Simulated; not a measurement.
**Lattice constants (Å)**

A. Si (diamond, Fd-3m)
B. NiSi2 (Fm-3m)

Computed with an electronic-structure code (plane waves, PAW), its PAW set soft_1. Each column's cells are at rest at that level. No structure search was made; lower ones may exist. Distinct lengths of the conventional cell; for sheets those of the run's cell.

| system | PBE | r2SCAN (own geometry) |
|---|---|---|
| A | 5.470 | 5.444 |
| B | 5.444 | (withheld) |

Question: What belongs in the gaps?

Answer: 
- B, r2SCAN (own geometry): 5.387

The program is a code for electronic structure.
